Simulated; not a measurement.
Relaxations of different proposals for one formula. SiH2. Multiplicity 1 throughout.

Method: frozen-core CCSD(T)/def2-TZVP, restricted as run.

|  | start | first stationary point | final structure | point group | ΔE (kcal/mol) |
|---|---|---|---|---|---|
| A | bent 150 | minimum | same bonds, bent, 92° | C2v | 0.0 |
| B | linear | saddle of order 2 (D∞h; linear; against the end: H–Si 1.46 against 1.52 Å; sorted bond angles differing by up to 88°) | same bonds, bent, 92° | C2v | 0.0 |
| C | bent 90 | minimum | same bonds, bent, 92° | C2v | 0.0 |
| D | bent 120 | minimum | same bonds, bent, 92° | C2v | 0.0 |

A symmetric start tends to keep its symmetry and may stop on a saddle point; such points were followed down their imaginary modes. ΔE is the electronic energy of the final structure above the lowest one found. Bonds are judged by distance (1.2 times the sum of covalent radii, 1.32 for bridging hydrogen, 1.5 where pieces are held stiffly; atoms across a flat four-ring of two O, N, S or halogen bridges, and doubly bridged s-block atoms, are not joined). An optimiser finds the nearest stationary point, so a lower structure may exist.
The log notes that the restricted HF determinant, a minimum among restricted ones, is lowered by spin polarisation, as is common in HF with low-lying triplets, stretched bonds or diradicals.
B: Runs at its linear first point give bends that are not degenerate, as for one component of a Π or Δ state.
